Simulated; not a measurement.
**Smallest direct gap on the k points sampled of zinc-blende ZnTe at several levels of theory**

No measured value is used here.

```csv
level (code),value (eV)
LDA+SOC,…
PBEsol+SOC,0.91
r²SCAN+SOC,1.58
HSE06+SOC,1.99
Hartree–Fock,8.48
```

Question: Fill in the missing entries.

Answer: 
- LDA+SOC, value (eV): 0.76

At these levels the smallest gap is indirect and lower: Hartree–Fock 8.21 eV. Computed values are for a static lattice. Spin–orbit coupling is included only where a level's name says +SOC; with heavier elements it mostly lowers gaps and can invert bands.  Values are at the measured cell. Cutoffs and k meshes differ between the levels. The program's density-functional and Hartree–Fock values are scalar-relativistic unless marked +SOC, with PAW data made under PBE.
